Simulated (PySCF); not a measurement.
# BH3O− (SMILES [BH2-]O) at UB2PLYP/cc-pVDZ (max memory mb 1860)

What is the vertical ionisation energy of BH3O− at UB2PLYP/cc-pVDZ (max memory mb 1860)? Input form: a Python script.

Program for the calculation: PySCF 2.14.0.

## (1) The molecule

BH3O−: 5 atoms, total charge -1, spin state doublet. SMILES: `[BH2-]O`. The shape comes from GFN2-xTB, which is rough for such elements, and wasn't checked as a minimum.

Bond lengths: B1–O2 1.527 Å, B1–H3 1.267 Å, B1–H4 1.267 Å, O2–H5 0.963 Å. Angles: B1–O2–H5 108.2°, O2–B1–H3 111.7°, O2–B1–H4 111.8°, H3–B1–H4 109.5°.

## (2) The energy at UB2PLYP/cc-pVDZ (max memory mb 1860)

File start.xyz:

```xyz
5

B     -0.558550    -0.234200     0.180320
O      0.255120     1.054670     0.280220
H      0.033680    -1.207330     0.735040
H     -0.823360    -0.530130    -1.022660
H      1.093110     0.916990    -0.172930
```

File job.py:

```python
from pyscf import gto, dft, mp

mol = gto.M(
    atom='start.xyz',
    spin=1,
    max_memory=1860,
    verbose=3,
    charge=-1,
    basis='cc-pvdz',
)

mf = dft.UKS(mol, xc='0.53*HF + 0.47*B88, 0.73*LYP')
mf.conv_tol = 1e-10
mf.grids.level = 7
mf.kernel()
if not mf.converged:
    mf = mf.newton().run(mf.mo_coeff, mf.mo_occ)

pt = mp.MP2(mf, frozen=2).run()
etot = mf.e_tot + 0.27 * pt.e_corr
print('PT2 part  %.8f' % (0.27 * pt.e_corr))
print('E = %.10f Eh' % etot)
```

On the command line:

```bash
$ OMP_NUM_THREADS=1 python job.py
```

What it wrote:

```text
WARN: HOMO -0.0921183359823234 >= LUMO -0.0921183359823243

converged SCF energy = -101.635896663375  <S^2> = 0.75240501  2S+1 = 2.0024036
E(UMP2) = -101.986211471646  E_corr = -0.35031480827192
E(SCS-UMP2) = -101.983147003797  E_corr = -0.347250340422634
PT2 part  -0.09458500
E = -101.7304816616 Eh
```

It took 14 s on 1 thread of Arm Neoverse V1, shared host; peak memory 0.28 GiB.

## (3) Singlet neutral BH3O, same level

File run.py:

```python
from pyscf import gto, dft, mp

molecule = gto.M(
    atom=[
    ('B', (-0.558550, -0.234200, 0.180320)),
    ('O', (0.255120, 1.054670, 0.280220)),
    ('H', (0.033680, -1.207330, 0.735040)),
    ('H', (-0.823360, -0.530130, -1.022660)),
    ('H', (1.093110, 0.916990, -0.172930)),
],
    charge=0,
    max_memory=1860,
    basis='cc-pvdz',
    verbose=3,
)

mf = dft.RKS(molecule)
mf.xc = '0.53*HF + 0.47*B88, 0.73*LYP'
mf.grids.level = 7
mf.conv_tol = 1e-10
mf.kernel()
if not mf.converged:
    mf = mf.newton().run(mf.mo_coeff, mf.mo_occ)

pt = mp.MP2(mf, frozen=2).run()
e_tot = mf.e_tot + 0.27 * pt.e_corr
print('PT2 part  %.8f' % (0.27 * pt.e_corr))
print('E = %.10f Eh' % e_tot)
```

On the command line:

```bash
$ OMP_NUM_THREADS=1 python run.py
```

What it wrote:

```text
converged SCF energy = -101.637303627504
E(RMP2) = -101.978851060193  E_corr = -0.3415474326893
E(SCS-RMP2) = -101.978957701932  E_corr = -0.341654074428104
PT2 part  -0.09221781
E = -101.7295214343 Eh
```

It took 7.8 s on 1 thread of Arm Neoverse V1, shared host; peak memory 0.26 GiB.

## (4) Results

Level: UB2PLYP/cc-pVDZ (max memory mb 1860), 2 core orbitals frozen.

```
                                                               quantity          value
                                            doublet BH3O−: total energy  -101.73048 Eh
doublet BH3O−: HOMO energy (SCF part's orbitals) (highest over α and β)        1.32 eV
 doublet BH3O−: LUMO energy (SCF part's orbitals) (lowest over α and β)        7.82 eV
                                                    doublet BH3O−: ⟨S²⟩          0.752
                                     singlet neutral BH3O: total energy  -101.72952 Eh
                                    singlet neutral BH3O: dipole moment         0.89 D
                singlet neutral BH3O: HOMO energy (SCF part's orbitals)       -8.95 eV
                singlet neutral BH3O: LUMO energy (SCF part's orbitals)       -1.11 eV
              singlet neutral BH3O: HOMO–LUMO gap (SCF part's orbitals)        7.84 eV
                    vertical ionisation energy (to the singlet neutral)       0.026 eV
```

**Reading.** The vertical ionisation energy comes to 0.03 eV (2.5 kJ/mol). The negative HOMO energy of the first species, -1.32 eV, lies 1.35 eV below that difference. The HOMO of this anion lies above zero, so its frontier levels hang on the basis. Mulliken charges (doublet BH3O−) run from -0.39 on O2 to +0.08 on H5. The HOMO (doublet BH3O−) lies at positive energy, 1.32 eV: either the electron is unbound or self-interaction and a compact basis push the level up; values depend on the basis.
